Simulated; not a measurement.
Input for the program: SC-NEVPT2 on SA-CASSCF(6,6)/cc-pV(T+d)Z on SiH2 (SMILES [SiH2]), 2S+1 = 3, a spin state set in the input, which need not be the lowest. Files ending in .json are basis or fitting sets from the Basis Set Exchange.

Input:
```yaml
crystal:
  periodic: [false, false, false]
  atoms:
    - {symbol: Si, position_ang: [-0.00043887, 0.13285344, 0.00000000]}
    - {symbol: H, position_ang: [-1.08803321, -0.93357848, 0.00000000]}
    - {symbol: H, position_ang: [1.09417741, -0.92636972, 0.00000000]}
basis:
  gaussian:
    orbitals: cc-pV_T+d_Z.json
magnetization: {spin_polarized: false, initial_magnetization: 2}
correlation: {method: sc_nevpt2, electrons: outside_noble_gas, active_space: {window: {electrons: 6, orbitals: 6}, states: [{multiplicity: 1, weights: [1]}, {multiplicity: 3, weights: [1]}]}}
output: {orbitals: {seedname: ./end}}
```

Program output:

```
WARN dft: RAYON_NUM_THREADS=2 ignored (pool sized by the plan → 2); use --threads N
Functional definition: HF
integrals: 0.02 GiB planned
818 factors; integrals over basis functions are off by at most 1.6e-7 eV
mean field: 0.13 GiB planned
mean field evaluation 1: about -7890.6667 eV, gradient 8.9e0 eV
mean field evaluation 2: about -7890.6662 eV, gradient 8.9e0 eV
mean field evaluation 4: about -7891.4724 eV, gradient 1.2e0 eV
mean field evaluation 8: about -7891.4998 eV, gradient 1.3e-3 eV
mean field -7891.49983319 eV, -290.0072698190 hartree, gradient 3.9e-6 eV, S^2 2.000000; 0 other end points of the search recorded, 0 dependent functions left out
reference -7891.49983319 eV, -290.0072698190 hartree; 9, 7 occupied and 58, 60 virtual orbitals, 818 factors
configuration interaction: 0.12 GiB planned
configuration interaction: 0.00 GiB planned
state -7893.35590257 eV, -290.0754791107 hartree
state -7893.35590257 eV, -290.0754791107 hartree; corrected -7895.21833082 eV, -290.1439220864 hartree
configuration interaction: 0.00 GiB planned
state -7892.31499084 eV, -290.0372263101 hartree
state -7892.31499084 eV, -290.0372263101 hartree; corrected -7893.97403935 eV, -290.0981952185 hartree
Total energy: -7894.59618509 eV, -290.1210586524 hartree
```

Self-consistency was reached. The last total energy is the mean of the averaged states.

Cost: very roughly 2.3 core-seconds.
